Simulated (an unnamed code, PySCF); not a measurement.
# H4N2 (SMILES NN): properties at several levels of theory

**Molecular properties.** Highest occupied level: -8.77 eV (CAM-B3LYP/def2-TZVPD, PySCF) [1]. Highest occupied level: -5.71 eV (PBE/def2-TZVPD, PySCF) [1]. Highest occupied level: -7.24 eV (PBE0/def2-TZVPD, PySCF) [1]. Orbital gap: 9.70 eV (CAM-B3LYP/def2-TZVPD, PySCF) [1]. Orbital gap: 5.36 eV (PBE/def2-TZVPD, PySCF) [1]. Orbital gap: 7.60 eV (PBE0/def2-TZVPD, PySCF) [1]. Atomisation energy: 438.3 kcal/mol (CCSD(T)/CBS(cc-pVQZ,cc-pV5Z) + [CCSDT(Q) - CCSD(T)]/cc-pVTZ + core + X2C, the unnamed code) [2].

[1] gas phase, geometry B3LYP-D3(BJ)/def2-TZVP. [2] electronic, to ground-state atoms. No spin-orbit coupling.

Read each number with its level of theory.
